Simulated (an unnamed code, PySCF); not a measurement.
A molecule has these computed properties:

```
Item                                                                                                                                                                                              Value
----------------------------------------------------------------------------------------------------------------------------------------------------------------------------------------  -------------
dipole moment (CAM-B3LYP/def2-TZVPD, PySCF; gas phase, geometry B3LYP-D3(BJ)/def2-TZVPD)                                                                                                         8.87 D
atomisation energy (CCSD(T)/CBS(def2-TZVPP,def2-QZVPP) + [CCSDT(Q) - CCSD(T)]/def2-QZVPP + [FCI - CCSDT(Q)]/def2-SVP, the unnamed code; electronic, to ground-state atoms. No spin-orbit coupling)  99.8 kcal/mol
dipole moment (HF/def2-TZVPD, PySCF; gas phase, geometry B3LYP-D3(BJ)/def2-TZVPD)                                                                                                                9.28 D
highest occupied level (CAM-B3LYP/def2-TZVPD, PySCF; gas phase, geometry B3LYP-D3(BJ)/def2-TZVPD)                                                                                              -7.93 eV
mean static polarisability (HF/def2-TZVPD, PySCF; gas phase, geometry PBE-D3(BJ)/def2-TZVPD)                                                                                                 26.6 bohr³
orbital gap (HF/def2-TZVPD, PySCF; gas phase, geometry B3LYP-D3(BJ)/def2-TZVPD)                                                                                                                 9.12 eV
highest occupied level (r2SCAN/def2-TZVPD, PySCF; gas phase, geometry PBE-D3(BJ)/def2-TZVPD)                                                                                                   -5.47 eV
orbital gap (PBE/def2-TZVPD, PySCF; gas phase, geometry PBE-D3(BJ)/def2-TZVPD)                                                                                                                  3.00 eV
mean static polarisability (PBE/def2-TZVPD, PySCF; gas phase, geometry PBE-D3(BJ)/def2-TZVPD)                                                                                                36.5 bohr³
```

**Question.** To which candidate do these values belong?
(A) ClMoO2+ (SMILES [O]=[Mo+](=[O])[Cl])
(B) ClNa (SMILES [Na][Cl])
(C) HNaO (SMILES [OH][Na])
(D) C2H2ClF (SMILES C=C(F)Cl)

**Answer.** B, ClNa (SMILES [Na][Cl]). The others differ: ClMoO2+ (SMILES [O]=[Mo+](=[O])[Cl]) has highest occupied level -14.53 eV (r2SCAN/def2-TZVPD, PySCF; gas phase, geometry PBE-D3(BJ)/def2-SVP) and mean static polarisability 49.3 bohr³ (PBE/def2-TZVPD, PySCF; gas phase, geometry PBE-D3(BJ)/def2-SVP); HNaO (SMILES [OH][Na]) has orbital gap 2.00 eV (PBE/def2-TZVPD, PySCF; gas phase, geometry ωB97X-D3(BJ)/def2-TZVPD) and mean static polarisability 26.2 bohr³ (PBE/def2-TZVPD, PySCF; gas phase, geometry ωB97X-D3(BJ)/def2-TZVPD); C2H2ClF (SMILES C=C(F)Cl) has dipole moment 1.40 D (CAM-B3LYP/def2-TZVPD, PySCF; gas phase, geometry TPSSh-D3(BJ)/def2-SVP) and orbital gap 5.16 eV (PBE/def2-TZVPD, PySCF; gas phase, geometry TPSSh-D3(BJ)/def2-SVP).

The unnamed code is a first-principles code.
